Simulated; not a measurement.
Input (RPA@PBE/cc-pVQZ):

Input:
```yaml
crystal:
  periodic: [false, false, false]
  atoms:
    - {symbol: N, position_ang: [-0.00000000, -0.00000000, -0.67156643]}
    - {symbol: O, position_ang: [0.00000000, 0.00000000, 0.58762062]}
basis:
  gaussian:
    orbitals: cc-pVQZ
hamiltonian:
  xc: pbe
total_charge: -1
magnetization: {spin_polarized: false}
correlation: {method: rpa, electrons: outside_noble_gas}
```

From its output:

```
integrals: 0.06 GiB planned
682 factors; integrals over basis functions are off by at most 1.1e-3 eV
mean field: 0.31 GiB planned
mean field evaluation 1: about -3527.4005 eV, gradient 4.5e1 eV
mean field evaluation 2: about -3527.3993 eV, gradient 4.5e1 eV
mean field evaluation 4: about -3530.3533 eV, gradient 1.9e1 eV
mean field evaluation 8: about -3530.9584 eV, gradient 6.5e0 eV
mean field evaluation 16: about -3531.0223 eV, gradient 8.3e-6 eV
mean field evaluation 32: about -3530.9816 eV, gradient 3.5e0 eV
mean field -3531.02228747 eV, -129.7626756516 hartree, gradient 2.4e-6 eV, S^2 0.000000; 4 other end points of the search recorded, 0 dependent functions left out; unrestricted orbitals would lower it
unrestricted determinant -3517.39747892 eV, -129.2619731725 hartree, S^2 1.0253
2 core orbitals not correlated
reference -3515.32764090 eV, -129.1859080285 hartree; 6, 6 occupied and 102, 102 virtual orbitals, 682 factors
Unfinished report: …
Error: the energy between an occupied orbital and the lowest state that it is excited into in its spin channel is -0.7518 eV and must be positive: a state without a gap has no random-phase energy
```

The run crashed.
